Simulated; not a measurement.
# How the bulk modulus of CaCl2 (Pnnm, No. 58) moves with the method

No measured value is used here.

```csv
level (code),value (GPa),cell (Å³/atom)
LDA,29.7,25.63
PBEsol,21.3,27.35
r²SCAN,(withheld),28.08
```

Question: What belongs in the gaps?

Answer: 
- r²SCAN, value (GPa): 23.5

Each level is taken at its own relaxed cell. Cutoffs differ between the levels. The program's density-functional and Hartree–Fock values are scalar-relativistic unless marked +SOC, with PAW data made under PBE.
